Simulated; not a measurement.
We consider SnSe (Pnma, No. 62), described by PBE (plane waves, PAW).

Numerical settings: plane-wave cutoff 520 eV, 4×8×8 k mesh (along the axes of the cell as run), Fermi–Dirac smearing 0.01 eV, scalar-relativistic PAW data made under PBE.

Cell (relaxed at this level):

SnSe is modelled in the orthorhombic space group Pnma (No. 62), Pearson symbol oP8. Conventional cell: a = 11.7813 Å, b = 4.2029 Å, c = 4.5742 Å, α = β = γ = 90.00°. Sn on 4c is coordinated by 3 Se at 2.785–2.821 Å (trigonal pyramidal). Se on 4c is surrounded by 3 Sn at 2.785–2.821 Å (trigonal pyramidal). (Neighbours: up to the widest gap in distance over summed covalent radii, below 1.35, at either atom; cation-cation and far metal-metal contacts left out.)

**Question.** Predict the bulk modulus B0.

**Answer.** 
- bulk modulus B0 = 21.8 GPa

Note: for a layered or molecular solid the relaxed cell lies over 5 % above the published volume, where the minimum can be shallow; the bulk modulus is −V dP/dV from two relaxed cells at ±2 % in volume; the cell comes from a level without a dispersion term, which matters for the spacing of layers, chains or molecules; the volume lies 7 % above that of the published cell.

Spin–orbit coupling is not included.

The computed numbers hold no vibrational or temperature effects.

Relaxing the cell cost about 6 core-minutes (a rough figure) of CPU time; the two cells at ±2 % in volume came on top.
